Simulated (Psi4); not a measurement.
# One shape, several levels: SiS (SMILES [Si-]#[S+])

Wanted: a comparison of 6 runs (HF-D3(BJ)/pcseg-2, B3LYP/6-31G*, LCCSD/DZP, USCS(N)-MP2/aug-cc-pwCVTZ, UMP3/pcseg-1) of SiS. 

Program for the calculation: Psi4 1.11.

## (1) The structure to begin with

SiS: 2 atoms, total charge 0, spin state singlet. SMILES: `[Si-]#[S+]`. Geometry: the measured bond length.

Bond lengths: Si1–S2 1.929 Å.

## (2) Energy and one-electron properties at HF-D3(BJ)/pcseg-2 (density fitting) (run 1)

job.py

```python
import psi4

psi4.set_memory(1600000000)
psi4.set_num_threads(1)
psi4.core.set_output_file('output.dat', False)

geom = psi4.geometry("""
0 1
Si
S 1 1.929321
""")

psi4.set_options({
    'basis': 'pcseg-2',
    'scf_type': 'mem_df',
})

result, w = psi4.energy("hf-d3bj2b", return_wfn=True)
psi4.oeprop(w, "QUADRUPOLE", "MULLIKEN_CHARGES", "MULTIPOLE(3)")
print(f'total energy {result:.8f} hartree = {result * 27.211386:.5f} eV')
```

The run is started by

```
$ python job.py
```

output.dat:

```text
[...]
  Running in c2v symmetry.
[...]
  Nuclear repulsion =   61.439073741528745
[...]
  Multiplicity = 1
[...]
  Nalpha       = 15
  Nbeta        = 15
[...]
    Number of basis functions: 68
[...]
   @DF-RHF iter   1:  -686.47673937929949   -5.80429e-01   6.37111e-03 ADIIS/DIIS
[...]
   @DF-RHF iter   8:  -686.50813601456650   -3.14878e-08   3.84344e-07 DIIS
[...]
  @DF-RHF Final Energy:  -686.50813601456650
   => Energetics <=
    Nuclear Repulsion Energy =             61.4390737415287447
    One-Electron Energy =               -1073.6436550086150419
    Two-Electron Energy =                 325.7143411078607187
    Total Energy =                       -686.5081360145665030
[...]
 Multipole Moments:
 ------------------------------------------------------------------------------------
     Multipole            Electronic (a.u.)      Nuclear  (a.u.)        Total (a.u.)
 ------------------------------------------------------------------------------------
 L = 1.  Multiply by 2.5417464519 to convert [e a0] to [Debye]
 Dipole X            :          0.0000000            0.0000000            0.0000000
 Dipole Y            :          0.0000000            0.0000000            0.0000000
 Dipole Z            :         -0.9925616            0.0013275           -0.9912341
 Magnitude           :                                                    0.9912341
 L = 2.  Multiply by 1.3450342976 to convert [e a0^2] to [Debye ang]
 Quadrupole XX       :        -18.9670200            0.0000000          -18.9670200
 Quadrupole XY       :          0.0000000            0.0000000            0.0000000
[...]
```

On the terminal:

```text
total energy -686.50813601 hartree = -18680.83788 eV
```

It took 3.9 s on 1 thread of AMD EPYC 7B13 (Zen 3), shared host; peak memory 0.22 GiB.

Atomic charges (e):

| atom | Mulliken |
| --- | --- |
| Si1 | +0.467 |
| S2 | -0.467 |

## (3) The charge distribution at HF-D3(BJ)/pcseg-2 (density fitting, Cartesian functions) (run 2)

ssi.inp

```
memory 1600 mb

molecule {
  0 1
  Si     0.000000     0.000000     0.000000
  S      0.000000     0.000000     1.929321
  units angstrom
}

set {
  basis    pcseg-2
  scf_type mem_df
  puream   false
}

E, wfn = energy('hf-d3bj2b', return_wfn=True)
oeprop(wfn, 'QUADRUPOLE', 'MULLIKEN_CHARGES', 'MULTIPOLE(3)')
print_variables()
```

The run is started by

```
$ psi4 -i ssi.inp -o ssi.out -n 1
```

ssi.out:

```text
[...]
  Running in c2v symmetry.
[...]
  Nuclear repulsion =   61.439073741528752
[...]
  Multiplicity = 1
[...]
  Nalpha       = 15
  Nbeta        = 15
[...]
    Number of basis functions: 78
[...]
   @DF-RHF iter   1:  -686.47808239413177   -5.94643e-01   5.89133e-03 DIIS/ADIIS
[...]
   @DF-RHF iter   8:  -686.51087476508224   -4.29977e-08   4.51040e-07 DIIS
[...]
  @DF-RHF Final Energy:  -686.51087476508224
   => Energetics <=
    Nuclear Repulsion Energy =             61.4390737415287518
    One-Electron Energy =               -1073.5710766085589967
    Two-Electron Energy =                 325.6390239572888845
    Total Energy =                       -686.5108747650823489
[...]
 Multipole Moments:
 ------------------------------------------------------------------------------------
     Multipole            Electronic (a.u.)      Nuclear  (a.u.)        Total (a.u.)
 ------------------------------------------------------------------------------------
 L = 1.  Multiply by 2.5417464519 to convert [e a0] to [Debye]
 Dipole X            :          0.0000000            0.0000000            0.0000000
 Dipole Y            :          0.0000000            0.0000000            0.0000000
 Dipole Z            :         -1.0010528            0.0013275           -0.9997253
 Magnitude           :                                                    0.9997253
 L = 2.  Multiply by 1.3450342976 to convert [e a0^2] to [Debye ang]
 Quadrupole XX       :        -18.9892240            0.0000000          -18.9892240
 Quadrupole XY       :          0.0000000            0.0000000            0.0000000
[...]
```

It took 3.6 s on 1 thread of AMD EPYC 7B13 (Zen 3), shared host; peak memory 0.23 GiB.

Atomic charges (e):

| atom | Mulliken |
| --- | --- |
| Si1 | +0.431 |
| S2 | -0.431 |

Runs 3 to 5 aren't shown in full; the table further down has their settings and results.

## (4) Energy and forces at UMP3/pcseg-1 (run 6)

ssi.xyz

```xyz
2
SSi
Si     0.000000     0.000000     0.000000
S      0.000000     0.000000     1.929321
```

run.py

```python
import psi4

psi4.set_memory('1600 MB')
psi4.set_num_threads(1)
psi4.core.set_output_file('run.log', False)

with open('ssi.xyz') as f:
    atoms = ''.join(f.readlines()[2:])
m = psi4.geometry('0 1\n' + atoms + '')

psi4.set_options(dict(reference='uhf', scf_type='pk', mp_type='conv'))

e, wfn = psi4.gradient('mp3/pcseg-1', return_wfn=True)
print('gradient / Eh bohr^-1')
print(e.np.round(6))
print(f'energy = {wfn.energy():.10f} Eh')
```

The run is started by

```
$ python run.py
```

run.log:

```text
[...]
  Running in c2v symmetry.
[...]
  Nuclear repulsion =   61.439073741528752
[...]
  Multiplicity = 1
[...]
  Nalpha       = 15
  Nbeta        = 15
[...]
    Number of basis functions: 36
[...]
   @UHF iter   1:  -686.39086183023278   -5.42684e-01   9.23460e-03 ADIIS/DIIS
[...]
   @UHF iter  13:  -686.42030688976854   -1.13687e-13   1.93337e-11 DIIS
[...]
   @S^2 Observed:                8.881784197E-15
[...]
  @UHF Final Energy:  -686.42030688976854
   => Energetics <=
    Nuclear Repulsion Energy =             61.4390737415287518
    One-Electron Energy =               -1073.1593903194288941
    Two-Electron Energy =                 325.3000096881315812
    Total Energy =                       -686.4203068897685398
  UHF NO Occupations:
  HONO-2 :    7 A1 2.0000000
  HONO-1 :    8 A1 2.0000000
[...]
 Multipole Moments:
 ------------------------------------------------------------------------------------
     Multipole            Electronic (a.u.)      Nuclear  (a.u.)        Total (a.u.)
 ------------------------------------------------------------------------------------
 L = 1.  Multiply by 2.5417464519 to convert [e a0] to [Debye]
 Dipole X            :          0.0000000            0.0000000            0.0000000
 Dipole Y            :          0.0000000            0.0000000            0.0000000
 Dipole Z            :         -1.0159419            0.0013275           -1.0146143
 Magnitude           :                                                    1.0146143
[...]
	SCS-MP2 Total Energy (a.u.)        :  -686.62410909337984
	SOS-MP2 Total Energy (a.u.)        :  -686.62173464065575
[...]
	SOS-PI-MP2 Total Energy (a.u.)     :  -686.63722908303168
[...]
	MP2 Total Energy (a.u.)            :  -686.62885799882804
[...]
	SCS-MP3 Total Energy (a.u.)        :  -686.62793027715543
[...]
	MP3 Total Energy (a.u.)            :  -686.64414273393061
[...]
```

Standard output:

```text
gradient / Eh bohr^-1
[[ 0.        0.        0.001998]
 [ 0.        0.       -0.001998]]
energy = -686.6441427339 Eh
```

It took 2.8 s on 1 thread of AMD EPYC 7B13 (Zen 3), shared host; peak memory 0.2 GiB.

## (5) All runs side by side

| run | level | Cartesian functions | task | integrals | energy (Eh) | HOMO energy (eV) | LUMO energy (eV) | HOMO–LUMO gap (eV) | wall time |
| --- | --- | --- | --- | --- | --- | --- | --- | --- | --- |
| 1 | HF-D3(BJ)/pcseg-2 (density fitting) | no | properties | mem_df | -686.508136 | -10.60 | 0.56 | 11.15 | 3.9 s |
| 2 | HF-D3(BJ)/pcseg-2 (density fitting, Cartesian functions) | yes | properties | mem_df | -686.510875 | -10.60 | 0.54 | 11.14 | 3.6 s |
| 3 | B3LYP/6-31G* (spherical functions) | no | gradient | pk | -687.690103 | -7.82 | -2.48 | 5.35 | 4.2 s |
| 4 | LCCSD/DZP (Cartesian functions) | yes | energy | pk | -686.660061 | -10.53 | 0.78 | 11.31 | 2.7 s |
| 5 | USCS(N)-MP2/aug-cc-pwCVTZ (sfX2C) | no | energy | pk | -688.452400 | -10.57 | 0.42 | 10.99 | 30 s |
| 6 | UMP3/pcseg-1 | no | gradient | pk | -686.644143 | -10.69 | 0.48 | 11.17 | 2.8 s |

## (6) Results

| quantity | value |
| --- | --- |
| run 6: total energy | -686.64414 Eh |
| run 6: HOMO energy (Hartree–Fock orbitals) | -10.69 eV |
| run 6: LUMO energy (Hartree–Fock orbitals) | 0.48 eV |
| run 6: HOMO–LUMO gap (Hartree–Fock orbitals) | 11.17 eV |
| run 6: correlation energy | -223.8 mEh |
| run 6: largest force on an atom | 0.103 eV/Å |

Among the runs that give it from their own density at one geometry, the dipole moment runs from 1.74 D (B3LYP/6-31G*) to 2.54 D (HF-D3(BJ)/pcseg-2). The two ends differ in method and basis. Some runs of one species differ in core potentials or relativity; totals across that change don't compare. All runs together took 47 s, the longest 30 s.
